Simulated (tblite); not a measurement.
H3N, charge -1, doublet, at the geometry of the source list (a state made from the parent by changing its charge; the spin is typed, not shown lowest); GFN1-xTB in tblite 0.6.0.

The tblite input:
```
$ tblite run mol.xyz --method gfn1 --charge -1 --spin 1 --grad --json tblite.json --no-restart

# file mol.xyz
4

N      0.00090000    -0.00390000     0.27590000
H     -0.58120000    -0.74240000    -0.10050000
H     -0.35390000     0.87610000    -0.07850000
H      0.93420000    -0.12990000    -0.09690000
```

Output, abridged:

```
xTB calculator
 | screened Coulomb repulsion
 | Coulomb electrostatics
 |  * isotropic Klopman-Ohno-Mataga-Nishimoto electrostatics
 |  * onsite third-order electrostatics
 | DFT-D3(BJ) dispersion correction

halogen bonding energy    0.0000000000000E+00 Eh
repulsion energy          5.4471655950670E-02 Eh
dispersion energy        -2.9255204922282E-04 Eh
number of electrons       9.0000000000000E+00 e
integral cutoff           1.9731147476801E+01 bohr

------------------------------------------------------------
  cycle        total energy    energy error   density error
------------------------------------------------------------
      1     -4.788987137793  -4.8431662E+00   5.3512289E-01
      2     -4.793635748703  -4.6486109E-03   2.9308805E-01
      3     -4.794245496216  -6.0974751E-04   3.0157878E-02
      4     -4.794347755577  -1.0225936E-04   1.1374324E-04
      5     -4.794347757212  -1.6341284E-09   2.5943167E-06
------------------------------------------------------------

electronic energy        -4.8485268611131E+00 Eh
total energy             -4.7943477572116E+00 Eh

Post processing:
 | Mayer-Wiberg bond orders

[Info] Tight-binding results written to 'tblite.txt'
[Info] JSON dump of results written to 'tblite.json'
```
